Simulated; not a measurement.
**SiS (SMILES [Si-]#[S+]) at 6 levels**

We compute a comparison of 6 runs (UB3LYP/STO-3G, UPBE0/STO-3G, r2SCAN/STO-3G, revPBE/STO-3G, MP2/STO-3G, UCCSD(T)/STO-3G) of SiS. 

Program for the calculation: unnamed code.

48 further runs of the same task are left out: 13 that didn't finish, 35 set aside as unsound or not needed.

### Step 1. The system as given

The species is SiS (2 atoms), meant as a singlet with charge 0. SMILES: `[Si-]#[S+]`. The S2–Si1 distance was set to 2.412 Å, away from the relaxed value.

Bond lengths: Si1–S2 2.412 Å.

### Step 2. The energy at UB3LYP/STO-3G (run 1)

Input file job.yaml:

```yaml
crystal:
  periodic: [false, false, false]
  atoms:
    - {symbol: Si, position_ang: [0.000000, 0.000000, -0.482379]}
    - {symbol: S, position_ang: [0.000000, 0.000000, 1.929321]}
basis:
  gaussian: {orbitals: STO-3G}
magnetization: {spin_polarized: true}
hamiltonian: {xc: {name: B3LYP}}
accuracy: high
```

Run with:

```bash
dft run job.yaml --threads 1 --pin off --max-ram 2610MiB --events-out events.jsonl --progress --plain --runs-dir runs
```

The program printed:

```text
Warning: RAYON_NUM_THREADS=1 ignored (pool sized by the plan → 1); use --threads N
Functional definition: B3LYP
  name "B3LYP"
  parameter a0 = 0.2
  parameter ax = 0.72
  parameter ac = 0.81
  exchange = (1 - a0 - ax)*slater_x + ax*b88_x + a0*exact_x
  correlation = (1 - ac)*vwn_rpa_c + ac*lyp_c
291 factors; integrals over basis functions are off by at most 9.1e-9 eV
mean field evaluation 1: about -18488.7764 eV, gradient 2.5e1 eV
mean field evaluation 2: about -18383.0526 eV, gradient 6.1e1 eV
mean field evaluation 4: about -18486.7270 eV, gradient 2.6e1 eV
mean field evaluation 8: about -18497.9429 eV, gradient 1.2e-1 eV
mean field evaluation 16: about -18498.0003 eV, gradient 5.6e-3 eV
mean field -18498.00026010 eV, -679.7889711637 hartree, gradient 2.9e-8 eV, S^2 0.376812; 3 other end points of the search recorded, 0 dependent functions left out
reference -18498.00028366 eV, -679.7889720294 hartree; 15, 15 occupied and 3, 3 virtual orbitals, 291 factors
Total energy: -18498.00028366 eV, -679.7889720294 hartree
```

Run time: 2.7 s. Hardware: 1 thread of Arm Neoverse N1, shared host; peak memory 0.11 GiB.

### Step 3. The energy at UPBE0/STO-3G (run 2)

Input file job.yaml:

```yaml
crystal:
  periodic: [false, false, false]
  atoms:
    - {symbol: Si, position_ang: [0.000000, 0.000000, -0.482379]}
    - {symbol: S, position_ang: [0.000000, 0.000000, 1.929321]}
basis:
  gaussian:
    orbitals: STO-3G
magnetization:
  spin_polarized: true
hamiltonian:
  xc: pbe0
accuracy: high
```

Run with:

```bash
dft run job.yaml --threads 1 --pin off --max-ram 2610MiB --events-out events.jsonl --progress --plain --runs-dir runs
```

The program printed:

```text
Warning: RAYON_NUM_THREADS=1 ignored (pool sized by the plan → 1); use --threads N
Functional definition: PBE0
  name "PBE0"
  parameter a = 0.25
  parameter kappa = 0.804
  parameter beta = 0.06672455060314922
  exchange = (1 - a)*pbe_x(kappa = kappa, mu = beta*pi^2/3) + a*exact_x
  correlation = pbe_c(beta = beta)
291 factors; integrals over basis functions are off by at most 9.1e-9 eV
mean field evaluation 1: about -18481.9028 eV, gradient 2.5e1 eV
mean field evaluation 2: about -18378.6861 eV, gradient 6.3e1 eV
mean field evaluation 4: about -18482.3550 eV, gradient 2.4e1 eV
mean field evaluation 8: about -18482.5101 eV, gradient 2.4e1 eV
mean field evaluation 16: about -18491.0615 eV, gradient 1.8e0 eV
mean field evaluation 32: about -18491.1191 eV, gradient 9.2e-1 eV
mean field -18491.10786641 eV, -679.5356803676 hartree, gradient 1.3e-8 eV, S^2 0.502393; 4 other end points of the search recorded, 0 dependent functions left out
reference -18491.10786754 eV, -679.5356804088 hartree; 15, 15 occupied and 3, 3 virtual orbitals, 291 factors
Total energy: -18491.10786754 eV, -679.5356804088 hartree
```

It took 6 s on 1 thread of Arm Neoverse N1, shared host; peak memory 0.11 GiB.

Run 3 isn't shown in full; the table further down has it.

### Step 4. A single-point energy at revPBE/STO-3G (run 4)

Input file molecule.yaml:

```yaml
crystal:
  periodic: [false, false, false]
  atoms:
    - {symbol: Si, position_ang: [0.000000, 0.000000, -0.482379]}
    - {symbol: S, position_ang: [0.000000, 0.000000, 1.929321]}
basis:
  gaussian:
    orbitals: STO-3G
accuracy: high
hamiltonian:
  xc: {name: revPBE}
```

Run with:

```bash
dft run molecule.yaml --threads 1 --pin off --max-ram 2610MiB --events-out events.jsonl --progress --plain --runs-dir runs
```

The program printed:

```text
Warning: RAYON_NUM_THREADS=1 ignored (pool sized by the plan → 1); use --threads N
Functional definition: revPBE
  name "revPBE"
  parameter kappa = 1.245
[... 1 set-up line as earlier in the session ...]
  exchange = pbe_x(kappa = kappa, mu = beta*pi^2/3)
[... 1 set-up line as earlier in the session ...]
291 factors; integrals over basis functions are off by at most 9.1e-9 eV
mean field evaluation 1: about -18486.0537 eV, gradient 3.5e1 eV
mean field evaluation 2: about -18373.8329 eV, gradient 8.0e1 eV
mean field evaluation 4: about -18476.9147 eV, gradient 4.1e1 eV
mean field evaluation 8: about -18494.7446 eV, gradient 1.1e-1 eV
mean field -18494.74472511 eV, -679.6693324597 hartree, gradient 3.5e-9 eV, S^2 0.000000; 0 other end points of the search recorded, 0 dependent functions left out
reference -18494.74472693 eV, -679.6693325263 hartree; 15, 15 occupied and 3, 3 virtual orbitals, 291 factors
Total energy: -18494.74472693 eV, -679.6693325263 hartree
```

It took 1.1 s on 1 thread of Arm Neoverse N1, shared host.

Run 5 isn't shown in full; the table further down has it.

### Step 5. The energy at UCCSD(T)/STO-3G (run 6)

Input file job.yaml:

```yaml
crystal:
  periodic: [false, false, false]
  atoms:
    - {symbol: Si, position_ang: [0.000000, 0.000000, -0.482379]}
    - {symbol: S, position_ang: [0.000000, 0.000000, 1.929321]}
basis:
  gaussian: {orbitals: STO-3G}
scf: {omitted_lower_state_checks: [cluster_reference, increment]}
correlation: {method: ccsd_t, frozen_orbitals: {S: 5, Si: 5}}
accuracy: high
magnetization: {spin_polarized: true}
```

Run with:

```bash
dft run job.yaml --threads 1 --pin off --max-ram 2610MiB --events-out events.jsonl --progress --plain --runs-dir runs
```

The program printed:

```text
Warning: RAYON_NUM_THREADS=1 ignored (pool sized by the plan → 1); use --threads N
[... 22 lines left out ...]
10 core orbitals not correlated: weight in the atoms' cores, before any rotation towards them, 1.000 or more for the frozen orbitals, at most 0.000 for the correlated occupied ones
[... 45 lines left out ...]
Total energy: -18469.86686660 eV, -678.7550880223 hartree
Checks for a lower state left out: cluster_reference, increment
```

It took 1.8 s on 1 thread of Arm Neoverse N1, shared host.

### Step 6. All runs side by side

```tsv
run	level	frozen core orbitals	energy (Eh)	wall time
1	UB3LYP/STO-3G	–	-679.788972	2.7 s
2	UPBE0/STO-3G	–	-679.535680	6 s
3	r2SCAN/STO-3G	–	-679.755198	3 s
4	revPBE/STO-3G	–	-679.669333	1.1 s
5	MP2/STO-3G	10	-678.716596	0.39 s
6	UCCSD(T)/STO-3G	10	-678.755088	1.8 s
```

### Step 7. Outcome

```
                                           quantity          value
                                run 6: total energy  -678.75509 Eh
run 6: correlation energy (10 core orbitals frozen)      -84.2 mEh
                              run 6: (T) correction      -6.34 mEh
           run 6: ⟨S²⟩ of the reference determinant          1.010
                               run 6: T1 diagnostic          0.171
```

What this shows: Totals of different functionals can't be ranked against each other. In run 5 the log says that unrestricted orbitals would lower the reference, so the values rest on an unstable closed-shell determinant (other closed-shell runs at this shape may share the fault). In runs 1, 2, 3, 4, 5, 6 the basis is minimal, so the values are rough. Spin contamination of the reference: run 6 ⟨S²⟩ = 1.01, run 2 ⟨S²⟩ = 0.50, run 1 ⟨S²⟩ = 0.38. Where it is this large, the reference is a mixture of spin states, and values that rest on it are in doubt. All runs together took 15 s, the longest 6 s.
